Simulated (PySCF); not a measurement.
**C2HN (SMILES [CH]C#N) at 5 levels**

Wanted: a comparison of 5 runs (UB2PLYP/STO-3G, UMP2/STO-3G, NEVPT2(4,4)/STO-3G, UCISD/STO-3G, FCI/STO-3G) of C2HN. Input form: a Python script.

The calculation is run with PySCF 2.14.0.

## 1. Starting point

C2HN: 4 atoms, total charge 0, spin state triplet. SMILES: `[CH]C#N`. The shape was changed from the relaxed one by the stated rule.

Bond lengths: C2–N3 1.198 Å, C1–H4 1.050 Å. A long contact: C1–C2 1.907 Å.

## 2. The energy at UB2PLYP/STO-3G (run 1)

The input, calc.py:

```python
from pyscf import gto, dft, mp

mol = gto.M(
    atom='''
C    1.092571  -0.689933   0.211319
C   -0.512560   0.297740  -0.082980
N   -1.523420   0.914290  -0.264090
H    2.013491  -1.180533   0.331949
''',
    verbose=3,
    max_memory=1860,
    basis='sto-3g',
    spin=2,
)

mf = dft.UKS(mol)
mf.xc = '0.53*HF + 0.47*B88, 0.73*LYP'
mf.conv_tol = 1e-10
mf.grids.level = 5
mf.kernel()
if not mf.converged:
    mf = mf.newton().run(mf.mo_coeff, mf.mo_occ)

pt = mp.MP2(mf, frozen=3).run()
energy = mf.e_tot + 0.27 * pt.e_corr
print('PT2 part  %.8f' % (0.27 * pt.e_corr))
print('Final energy', energy)
```

Run with:

```console
$ OMP_NUM_THREADS=1 python calc.py
```

Standard output:

```text
WARN: HOMO -0.0463422616179222 >= LUMO -0.0485446551867066

converged SCF energy = -129.345124554667  <S^2> = 2.1389228  2S+1 = 3.0912281
E(UMP2) = -129.59875140451  E_corr = -0.25362684984295
E(SCS-UMP2) = -129.598345165169  E_corr = -0.25322061050166
PT2 part  -0.06847925
Final energy -129.41360380412502
```

Wall time 4.8 s (1 thread of Arm Neoverse V1, shared host); peak memory 0.19 GiB.

## 3. The energy at UMP2/STO-3G (run 2)

The input, run.py:

```python
from pyscf import gto, mp

mol = gto.Mole()
mol.atom = 'C 1.092571 -0.689933 0.211319; C -0.512560 0.297740 -0.082980; N -1.523420 0.914290 -0.264090; H 2.013491 -1.180533 0.331949'
mol.basis = 'sto-3g'
mol.max_memory = 1860
mol.verbose = 4
mol.spin = 2
mol.build()

mf = mol.UHF()
mf.conv_tol = 1e-10
mf.kernel()
if not mf.converged:
    mf = mf.newton().run(mf.mo_coeff, mf.mo_occ)

pt = mp.MP2(mf, frozen=3).run()
e_tot = pt.e_tot
print(f'total energy: {e_tot:.8f} hartree')
```

Run with:

```console
$ OMP_NUM_THREADS=1 python run.py
```

Standard output:

```text
PySCF version 2.14.0

[... 39 lines left out ...]
WARN: HOMO 0.0184063913413157 >= LUMO 0.0148768435169031
[... 79 lines left out ...]
SCF not converged.
SCF energy = -128.857603668429 after 50 cycles  <S^2> = 2.3997526  2S+1 = 3.2556121
[... 48 lines left out ...]
converged SCF energy = -128.888471408317  <S^2> = 2.8940904  2S+1 = 3.5463166
[... 1 line left out ...]
******** <class 'pyscf.mp.ump2.UMP2'> ********
nocc = (np.int64(8), np.int64(6)), nmo = (13, 13)
frozen orbitals 3
E(UMP2) = -129.003958376994  E_corr = -0.115486968676787
E(SCS-UMP2) = -129.003781059999  E_corr = -0.115309651681647
E_corr(same-spin) = -0.026855435458266
E_corr(oppo-spin) = -0.0886315332185206
total energy: -129.00395838 hartree
```

Run time: 0.99 s. Hardware: 1 thread of Arm Neoverse V1, shared host; peak memory 0.12 GiB.

Runs 3 to 4 aren't shown in full; the table further down has their settings and results.

## 4. A single-point energy at FCI/STO-3G (run 5)

The input, job.py:

```python
from pyscf import gto, scf, mcscf

mol = gto.Mole()
mol.atom = '''
C      2.064660    -1.303784     0.399335
C     -0.968598     0.562647    -0.156809
N     -2.878847     1.727758    -0.499058
H      3.804947    -2.230884     0.627293
'''
mol.verbose = 3
mol.basis = 'sto-3g'
mol.max_memory = 1860
mol.unit = 'bohr'
mol.spin = 2
mol.build()

calc0 = scf.ROHF(mol)
calc0.conv_tol = 1e-10
calc0.kernel()
if not calc0.converged:
    calc0 = calc0.newton().run(calc0.mo_coeff, calc0.mo_occ)

cas = mcscf.CASCI(calc0, calc0.mo_coeff.shape[-1] - 3, (mol.nelec[0] - 3, mol.nelec[1] - 3))  # full CI above the frozen core
cas.fix_spin_(ss=2.0)
cas.kernel()
etot = cas.e_tot
print(f'total energy: {etot:.8f} hartree')
```

Run with:

```console
$ OMP_NUM_THREADS=1 python job.py
```

Standard output:

```text
converged SCF energy = -128.838395835873
CASCI E = -129.088684337979  E(CI) = -40.9368524901031  S^2 = 2.0000000
total energy: -129.08868434 hartree
```

Wall time 98 s (1 thread of Arm Neoverse V1, shared host); peak memory 0.6 GiB.

## 5. Overview of the runs

```
run               level  integration grid  energy (Eh)  dipole moment (D) of the reference  HOMO energy (eV)  LUMO energy (eV)  wall time
  1      UB2PLYP/STO-3G                 5  -129.413604                                2.92             -7.40              1.42      4.8 s
  2         UMP2/STO-3G                 –  -129.003958                                2.64            -10.79              5.72     0.99 s
  3  NEVPT2(4,4)/STO-3G                 –  -129.042227                                3.32                 –                 –     0.89 s
  4        UCISD/STO-3G                 –  -129.048745                                2.64            -10.79              5.72      1.1 s
  5          FCI/STO-3G                 –  -129.088684                                3.32                 –                 –       98 s
```

## 6. Summary of results

| quantity | value |
| --- | --- |
| run 5: total energy | -129.08868 Eh |
| run 5: dipole moment (Hartree–Fock density) | 3.32 D |
| run 5: correlation energy (3 core orbitals frozen) | -250.3 mEh |

What this shows: Against full CI in this basis: UMP2 +84.7 mEh; NEVPT2(4,4) +46.5 mEh; UCISD +39.9 mEh. Spin contamination: run 1 ⟨S²⟩ = 2.14, run 2 ⟨S²⟩ = 2.89, run 4 ⟨S²⟩ = 2.89. All runs together took 1.8 min, the longest 98 s.
